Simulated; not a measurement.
The input, for the program:

```yaml
crystal:
  periodic: [false, false, false]
  atoms:
    - {symbol: W, position_ang: [0.000000, 0.000000, 0.000000]}
    - {symbol: Si, position_ang: [0.000000, 0.000000, 2.160414]}
basis:
  gaussian: {orbitals: def2-TZVPP}
magnetization: {spin_polarized: false, initial_magnetization: 2}
correlation: {method: ccsdt_q, electrons: outside_noble_gas}
```

```sh
$ dft run in.yaml --threads 2 --pin off --events-out ev --progress --plain --max-ram 24576MiB --backend cuda --devices 0, --max-vram 18GiB
```

The program prints:

```
1148 factors; integrals over basis functions are off by at most 1.6e-7 eV
mean field evaluation 1: about -9661.6911 eV, gradient 2.2e1 eV
mean field evaluation 2: about -9662.0111 eV, gradient 2.1e1 eV
mean field evaluation 4: about -9663.6510 eV, gradient 3.9e0 eV
mean field evaluation 8: about -9663.8219 eV, gradient 9.9e-1 eV
mean field evaluation 16: about -9663.8615 eV, gradient 2.2e-6 eV
mean field evaluation 32: about -9661.6904 eV, gradient 2.2e1 eV
mean field evaluation 64: about -9663.8294 eV, gradient 1.1e0 eV
mean field evaluation 96: about -9662.3687 eV, gradient 9.2e-1 eV
mean field evaluation 128: about -9662.3808 eV, gradient 2.1e0 eV
mean field evaluation 160: about -9663.7076 eV, gradient 1.2e0 eV
...
cycle  25  -8.74495891 eV  change    8.9e-7 eV  update   7.6e-6
cycle  26  -8.74496087 eV  change   -2.0e-6 eV  update   5.2e-6
cycle  27  -8.74496217 eV  change   -1.3e-6 eV  update   4.0e-6
cycle  28  -8.74496697 eV  change   -4.8e-6 eV  update   2.6e-6
cycle  29  -8.74496602 eV  change    9.5e-7 eV  update   1.9e-6
cycle  30  -8.74496564 eV  change    3.8e-7 eV  update   1.3e-6
cycle  31  -8.74496704 eV  change   -1.4e-6 eV  update   9.2e-7
cycle  32  -8.74496608 eV  change    9.6e-7 eV  update   6.5e-7
cycle  33  -8.74496582 eV  change    2.5e-7 eV  update   4.3e-7
cycle  34  -8.74496559 eV  change    2.3e-7 eV  update   3.2e-7
perturbative correction -0.12311864 eV, -0.0045245267 hartree
Total energy: -9672.72959360 eV, -355.4662561534 hartree
```

Ran on 2 threads of AMD EPYC 7R13 with a shared H100 80 GB, shared host: 2.6 min wall, 1.1 GiB peak host memory.
